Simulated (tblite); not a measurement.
Compound: C5H9P.
Atom-mapped SMILES: `[CH2:1]=[CH:2][C@@H:3]1[CH2:4][CH2:5][PH:6]1` (hydrogens: H7, H8 on C1; H9 on C2; H10 on C3; H11, H12 on C4; H13, H14 on C5; H15 on P6)

Computed with GFN2-xTB (tblite), gas phase: L-BFGS steps from a force-field or distance-geometry start until the largest atomic force falls under 0.01 eV/Å.

Geometry at step 51:
```
atom  x, y, z in Å
C1      2.5566    0.4577    0.0468
C2      1.4458   -0.2622    0.1006
C3      0.1032    0.1404   -0.3981
C4     -0.8906    0.5326    0.7190
C5     -2.1096   -0.1782    0.1270
P6     -1.0491   -1.2489   -0.9858
H7      2.5872    1.4354   -0.4083
H8      3.4801    0.0992    0.4792
H9      1.4553   -1.2248    0.5974
H10     0.1588    0.9341   -1.1497
H11    -0.5949    0.0695    1.6618
H12    -1.0147    1.6068    0.8717
H13    -2.7154    0.4863   -0.4907
H14    -2.7599   -0.6984    0.8273
H15    -0.6573   -2.1415    0.0374
```

**Question.** What forces act on the atoms?

**Answer.** 
```json
{"atom": "C1", "Fx (eV/Å)": "-0.170", "Fy (eV/Å)": "-0.086", "Fz (eV/Å)": "0.021"}
{"atom": "C2", "Fx (eV/Å)": "0.133", "Fy (eV/Å)": "0.102", "Fz (eV/Å)": "-0.025"}
{"atom": "C3", "Fx (eV/Å)": "0.135", "Fy (eV/Å)": "0.081", "Fz (eV/Å)": "0.140"}
{"atom": "C4", "Fx (eV/Å)": "-0.103", "Fy (eV/Å)": "-0.102", "Fz (eV/Å)": "0.007"}
{"atom": "C5", "Fx (eV/Å)": "-0.115", "Fy (eV/Å)": "-0.007", "Fz (eV/Å)": "-0.016"}
{"atom": "P6", "Fx (eV/Å)": "0.107", "Fy (eV/Å)": "-0.007", "Fz (eV/Å)": "-0.052"}
{"atom": "H7", "Fx (eV/Å)": "-0.009", "Fy (eV/Å)": "-0.070", "Fz (eV/Å)": "-0.044"}
{"atom": "H8", "Fx (eV/Å)": "-0.116", "Fy (eV/Å)": "0.061", "Fz (eV/Å)": "-0.077"}
{"atom": "H9", "Fx (eV/Å)": "0.074", "Fy (eV/Å)": "-0.040", "Fz (eV/Å)": "0.036"}
{"atom": "H10", "Fx (eV/Å)": "0.080", "Fy (eV/Å)": "-0.079", "Fz (eV/Å)": "-0.016"}
{"atom": "H11", "Fx (eV/Å)": "-0.002", "Fy (eV/Å)": "0.072", "Fz (eV/Å)": "0.016"}
{"atom": "H12", "Fx (eV/Å)": "0.074", "Fy (eV/Å)": "-0.069", "Fz (eV/Å)": "0.019"}
{"atom": "H13", "Fx (eV/Å)": "-0.034", "Fy (eV/Å)": "0.032", "Fz (eV/Å)": "0.018"}
{"atom": "H14", "Fx (eV/Å)": "-0.020", "Fy (eV/Å)": "-0.004", "Fz (eV/Å)": "0.002"}
{"atom": "H15", "Fx (eV/Å)": "-0.033", "Fy (eV/Å)": "0.117", "Fz (eV/Å)": "-0.029"}
```

The largest, 0.21 eV/Å, acts on C3; the rms over all components is 0.074 eV/Å. The forces sum to zero within rounding, as they must for an isolated molecule in no field.

**Question.** Give the force on C3 in Eh/bohr and in nN.

**Answer.** 0.211 eV/Å ÷ 51.422 = 0.00410 Eh/bohr, and 0.211 eV/Å × 1.602 = 0.34 nN.

**Question.** How far is this geometry from the end of the optimisation?

**Answer.** 0.067 eV above it, and 0.341 Å rms away after alignment. The bonds farthest from their final lengths, with half the difference of the two atoms' forces along the bond (positive lengthens):

| bond | now (Å) | final (Å) | force along bond (eV/Å) |
| --- | --- | --- | --- |
| C2–C3 | 1.488 | 1.478 | -0.03 |
| C3–P6 | 1.898 | 1.905 | +0.07 |
| C3–C4 | 1.546 | 1.539 | +0.01 |
| P6–H15 | 1.413 | 1.407 | -0.05 |
| C1–H8 | 1.081 | 1.076 | -0.02 |
| C5–P6 | 1.873 | 1.877 | +0.07 |

The angle farthest from its final value is C2–C3–C4, 114.0° against 118.0°.
